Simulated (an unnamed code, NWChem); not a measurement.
# Exact exchange and the HOMO–LUMO gap of C4H10S (1-butanethiol)

C4H10S has 15 atoms, charge 0, and is taken as a singlet. SMILES: `CCCCS`. The shape is that of a PBE0-D4/def2-TZVP optimisation. This is one conformer, not always the lowest.

The HOMO–LUMO gap y, in eV, basis 6-31G(d); a is the functional's share of exact exchange. Programs: unnamed code, NWChem 7.3.0.

| functional | program | a | y (eV) |
| --- | --- | --- | --- |
| PBE | unnamed code | 0 | 5.44 |
| TPSS | NWChem | 0 | 5.75 |
| B3LYP | unnamed code | 0.2 | 7.22 |
| PBE0 | unnamed code | 0.25 | ? |
| BHLYP | unnamed code | 0.5 | 9.93 |

Problem. Fit y = c + s·a to the known rows and predict PBE0.

Solution. 
1. Means of the 4 rows: a = 0.1750, y = 7.085.
2. Σ(Δa)² = 0.1675, Σ(Δa·Δy) = 1.4495, so the slope is 1.4495/0.1675 = 8.6537.
3. Intercept: 7.085 − (8.6537) × 0.1750 = 5.571. The largest residual of the fit is 0.18.
4. PBE0: 5.571 + (8.6537) × 0.25 = 7.73 eV.

The run gave 7.74 eV, so the prediction is off by -0.01 eV, within the scatter of the fit. Exact exchange lowers occupied levels and raises empty ones. The rows mix families of semi-local functionals, which the line can't see.

Wall-clock times with 15 atoms in the input: unnamed code (4 runs), 4.2 to 6.6 s each on one thread of AMD EPYC 9R45 (Zen 5). The hosts were shared, so the times are rough. The unnamed code was a development build.
